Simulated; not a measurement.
System: zinc-blende CuBr. Method: HSE06 (PAW).

Numerical settings: plane-wave cutoff 460 eV, 8×8×8 k mesh, Fermi–Dirac smearing 0.01 eV, no spin polarisation, scalar-relativistic PAW data made under PBE.

On both sides of the equilibrium volume: at 23.238 Å³/atom the pressure is 0.61 GPa and the direct gap at Γ 2.169 eV; at 24.156 Å³/atom they are -0.94 GPa and 2.134 eV. The fitted bulk modulus is 40.9 GPa.

### Question
Work out the volume deformation potential of this gap and its pressure coefficient, in two ways.

### Answer
a_V = dE_g/d ln V = (2.134 − 2.169)/ln(24.156/23.238) = -0.90 eV. Since dP = −B d ln V, dE_g/dP = −a_V/B = 22 meV/GPa. Straight from the pressures: (2.169 − 2.134)/(0.61 − (-0.94)) = 23 meV/GPa. At this level and over this range the gap at Γ widens under pressure.

Spin–orbit coupling is not included.
